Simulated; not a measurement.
**One elementary step**

Start structure (C2H6Cl, doublet), relaxed at PBE0-D4/def2-TZVP:

```tsv
atom	x (Å)	y (Å)	z (Å)
Cl1	-0.1444	0.1026	0.6026
C2	-0.5691	0.3986	2.2990
C3	0.6699	-0.4694	-2.7087
H4	-0.4086	1.4514	2.5197
H5	-1.6147	0.1383	2.4469
H6	0.0655	-0.2193	2.9300
H7	1.7210	-0.4522	-2.4609
H8	0.1603	0.4481	-2.9637
H9	0.1201	-1.3980	-2.6651
```

The step: CH₃Cl ([CH3][Cl]) + CH₃ → CH₃Cl ([CH3][Cl]) + CH₃; bonds formed: Cl1–C3; bonds broken: Cl1–C2. Program: an electronic-structure code. Basis: def2-TZVPP and def2-QZVPP. Cores are frozen in the correlated methods; orbitals are unrestricted. Extrapolation: Hartree–Fock as exp(−7.88 √X), correlation as X^−2.97. Energies below are by CCSD(T) at an estimated basis limit (MP2 extrapolated from triple and quadruple zeta, plus CCSD(T) − MP2 in triple zeta).

**Question.** What are the electronic barrier and the energy of the step, from the start structure to the end structure? (An estimate is asked for; the value comes from the calculation.)

**Answer.** By the calculation: Barrier 0.841 eV; step energy 0.000 eV (both ends alike: a degenerate step); reverse barrier, their difference, 0.841 eV. Barrier and step energy count from the start structure, the reverse barrier from the end structure.

The saddle point: One imaginary mode of 547i cm⁻¹.
```json
{"pair": "Cl1–C3", "start (Å)": "3.46", "saddle (Å)": "2.06", "end (Å)": "1.77"}
{"pair": "Cl1–C2", "start (Å)": "1.77", "saddle (Å)": "2.06", "end (Å)": "3.46"}
```

Zero-point energy (harmonic, PBE0-D4): ZPE is 1.848 eV at the start and 1.903 eV at the saddle, so the barrier goes from 0.841 to 0.895 eV.

T1 diagnostic: at most 0.020. ⟨S²⟩ of the unrestricted Hartree–Fock references: 0.76 to 0.88 (a pure state has 0.75). The unrestricted reference is spin-contaminated, which hurts MP2 most. The start structure is not quite a true minimum (one mode of 32i cm⁻¹). The end structure is not quite a true minimum (one mode of 39i cm⁻¹).

Labels in which every atom is bracketed show which atoms are joined, not bond orders.

For scale, one of the runs: CCSD(T)/def2-TZVPP, 188 basis functions, launched by `dft run in.yaml --threads 4 --pin off --events-out ev --progress --plain --max-ram 9574MiB`. Hardware: 4 CPU threads of an Arm Neoverse V2, shared host. Wall time 80 s; peak host memory 5 GiB.
